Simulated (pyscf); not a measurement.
Single points on ωB97X-D3(BJ)/def2-SVP structures (PySCF, gas phase). MP2 and CC: frozen core, UHF for open shells. ΔMP2 is the change of the MP2 total energy from the triple- to the quadruple-zeta basis.

Task: PBE/def2-TZVP puts the barrier of O=Zr [singlet] + H₂O → O=ZrH–OH (insertion; singlet surface; H–O broken, O–Zr, H–Zr formed) at -0.89 eV and the reaction energy at -3.24 eV, from the separated reactants. What do r²SCAN/def2-TZVP, ωB97M-D3(BJ)/def2-TZVP, CCSD(T)/def2-TZVPP + ΔMP2(QZVPP) give on the same structures?

Result: r²SCAN: ΔE‡ = -1.01 eV, ΔE = -3.63 eV; ωB97M-D3(BJ): ΔE‡ = -0.35 eV, ΔE = -3.14 eV; CCSD(T): ΔE‡ = -0.33 eV, ΔE = -2.94 eV. PBE's barrier lies among them. Its reaction energy lies among theirs. On the reactant side the descent ends in an adduct with a O–Zr contact, 0.94 eV under the separated species and 0.42 eV under the saddle at ωB97X-D3(BJ)/def2-TZVP. At PBE, r²SCAN, ωB97M-D3(BJ) and CCSD(T) the saddle geometry lies under the separated reactants, which points to a path from their complex (located at ωB97X-D3(BJ) alone). These four values are single points on another level's saddle and don't tell the barrier from the complex. What is counted as formed (O–Zr) is already present as a longer contact in the reactant adduct; forming that adduct is a step of its own. At ωB97X-D3(BJ) the barrier from the zero used here is -0.52 eV. One saddle was located; it need not be the lowest between these sides. A restricted singlet here is unstable towards spin polarisation, as is usual where a triplet lies low; its energy is less safe. The CCSD(T) − MP2 part came from the unnamed code, without density fitting, on the same reference. The frozen core leaves the outer d or s,p core shells of the metals and heavy elements correlated in the MP2 and CC values, and def2-TZVPP describes them poorly, which can shift differences by a few kcal/mol. Elements past Kr carry the def2 core potentials, without spin-orbit coupling.
